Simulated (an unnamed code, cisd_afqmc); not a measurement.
System: C2H6O, charge 0, singlet. C2H6O (SMILES COC).
B3LYP-D3(BJ)/def2-TZVP minimum from the unnamed code:
```xyz
9

C      0.0048     1.1709    -0.2006
O      0.0068     0.0028     0.5882
C     -0.0092    -1.1727    -0.1892
H      0.0177     2.0231     0.4773
H      0.8882     1.2176    -0.8515
H     -0.8928     1.2283    -0.8310
H     -0.0065    -2.0184     0.4970
H     -0.9074    -1.2256    -0.8191
H      0.8735    -1.2363    -0.8396
```

Atomisation energy term by term, kcal/mol (programs: unnamed code, cisd_afqmc). UHF or UKS for unpaired electrons; spin-orbit terms are left out. Correlated methods leave the cores frozen. Rows without X2C or -DK are non-relativistic. AFQMC/CISD: phaseless, guided by CISD from CCSD amplitudes; bars are statistical, one sigma. Outlying blocks are dropped, and bars are widened where a walk drifts. Over all cases where full CI ran beside it in this data, AFQMC minus full CI had a median of +0.1 mEh and passed +0.4 mEh in a tenth of the cases. CBS(X,Y): correlation extrapolated as X^-3, Hartree-Fock from the larger set. A bracket is a step between two methods taken in the basis named. 'core' is core correlation in cc-pwCVTZ, 'X2C' scalar relativity in cc-pVTZ-DK, both at CCSD(T). Where a partner has so few electrons that a lower coupled-cluster level is exact, that level stands in.

```tsv
term	basis	kcal/mol
Hartree-Fock	cc-pVQZ	586.14
CCSD correlation	CBS(cc-pVTZ,cc-pVQZ)	200.22
(T)	CBS(cc-pVTZ,cc-pVQZ)	10.84
CCSDT(Q) - CCSD(T)	cc-pVDZ	0.50
core correlation	cc-pwCVTZ	2.47
scalar relativity	X2C, cc-pVTZ-DK	-0.65
minus zero-point energy	B3LYP-D3(BJ)/def2-TZVP, harmonic	-49.83
sum: D0		749.7
```

The step beyond CCSD(T) by other levels: AFQMC/CISD in cc-pVDZ 0.74 ± 0.29 kcal/mol.
